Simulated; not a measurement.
Consider the hydrogenolysis of a C–C bond: `CCC=S` + H₂ → `CC=S` + CH₄.

Program: an electronic-structure code. Geometries: PBE0-D4/def2-TZVP. ΔE: electronic, gas phase. CCSD(T)/CBS is the MP2 limit (def2-TZVPP, def2-QZVPP) plus CCSD(T) − MP2 in def2-TZVPP, frozen cores. This one scheme is used for every species. Functionals use def2-TZVPP. B3LYP here is the variant with VWN-RPA as its local correlation; programs differ in this. HSE06 is defined as in plane-wave codes. One conformer a species, not always the lowest.

`CCC=S`:

Cartesian coordinates in Å:
```
C -1.073 -0.021 0.503
C 0.102 -0.484 -0.357
C 1.260 0.441 -0.239
S 1.945 1.271 -1.434
H -1.444 0.947 0.161
H -1.892 -0.739 0.447
H -0.784 0.080 1.552
H -0.188 -0.577 -1.404
H 0.429 -1.473 -0.008
H 1.645 0.555 0.779
```

H₂:

Cartesian coordinates in Å:
```
H -0.072 0.167 -0.326
H 0.072 -0.167 0.326
```

`CC=S`:

```xyz
7

C    -0.316    0.371   -0.465
C     0.431   -0.399    0.557
S    -0.046   -1.769    1.252
H     0.295    0.474   -1.370
H    -0.494    1.390   -0.103
H    -1.265   -0.101   -0.715
H     1.394    0.034    0.844
```

CH₄:

```xyz
5

C     0.000    0.000    0.000
H    -0.034   -0.281   -1.052
H    -0.976   -0.170    0.454
H     0.261    1.054    0.086
H     0.749   -0.603    0.513
```

```csv
level,ΔE (kJ/mol),difference from CCSD(T)/CBS
LDA (SPW92),-65.7,1.7
PBE-D4,-68.3,-0.9
revPBE-D4,-63.0,4.4
BLYP-D4,-69.7,-2.3
r2SCAN-D4,-71.0,-3.6
B97M-V,-77.3,-9.9
PBE0-D4,-70.4,-3.0
B3LYP-D4,-72.3,-4.9
r2SCANh-D4,-71.5,-4.1
r2SCAN0-D4,-72.1,-4.7
HSE06-D4,-70.6,-3.2
BHLYP-D4,-75.2,-7.8
CAM-B3LYP-D4,-73.6,-6.2
ωB97X-V,-69.6,-2.2
ωB97M-V,-70.3,-2.9
B2PLYP,-74.7,-7.3
PBE-QIDH,-70.4,-3.0
revPBE,-76.4,-9.0
BLYP,-80.1,-12.7
r2SCAN,-72.4,-5.0
PBE0,-74.7,-7.3
r2SCANh,-73.0,-5.6
r2SCAN0,-73.8,-6.4
HSE06,-74.6,-7.2
BHLYP,-81.0,-13.6
CAM-B3LYP,-78.0,-10.6
LC-ωPBE,-74.5,-7.1
RPA@PBE/def2-TZVPP,-65.5,1.9
HF/def2-SVP,-87.7,-20.3
MP2/def2-SVP,-65.1,2.3
CCSD(T)/def2-SVP,-68.4,-1.0
HF/def2-TZVPP,-86.0,-18.6
MP2/def2-TZVPP,-64.5,2.9
SCS-MP2/def2-TZVPP,-67.7,-0.3
CCSD/def2-TZVPP,-71.9,-4.5
HF/def2-QZVPP,-85.8,-18.4
MP2/def2-QZVPP,-63.9,3.5
SCS-MP2/def2-QZVPP,-67.2,0.2
MP2/CBS(def2),-63.6,3.8
CCSD/CBS(def2),-71.0,-3.6
CCSD(T)/CBS,-67.4,0
```

Largest T1 diagnostic among the species: 0.016.

Leaving LDA and LC-ωPBE aside and taking each functional with its dispersion term where it has one, the values spread over 14.4 kJ/mol, from B97M-V to revPBE-D4. LDA lies +7.5 kJ/mol from PBE without D4. In def2-TZVPP, CCSD(T) changes the Hartree–Fock value by +17.7 kJ/mol (the triples alone add +3.6 kJ/mol) and MP2 changes it by +21.5 kJ/mol.

CCSD(T)/CBS has its own doubt, a few kJ/mol and more with outer-core shells, so smaller differences from it don't rank the levels.

Wall-clock times of runs on species here (2 to 10 atoms): CCSD(T)/def2-SVP single point (4 runs), 0.1 to 3.3 s each on 2 to 4 threads; PBE0-D4/def2-TZVPP single point (4 runs), 0.05 to 3.1 s each on 2 to 4 threads; r2SCAN0-D4/def2-TZVPP single point (4 runs), 0.15 to 4.6 s each on 2 to 4 threads; wB97X-V/def2-TZVPP single point (4 runs), 0.15 to 7.5 s each on 2 to 4 threads; CCSD(T)/def2-QZVPP single point (2 runs), 0.15 to 4.8 s each on 2 threads; MP2/def2-QZVPP single point (2 runs), 7 to 24 s each on 2 to 4 threads. They ran on AMD EPYC 7B13 or Arm Neoverse V1 (where recorded). Some hosts were shared with other jobs. The program was a development build.
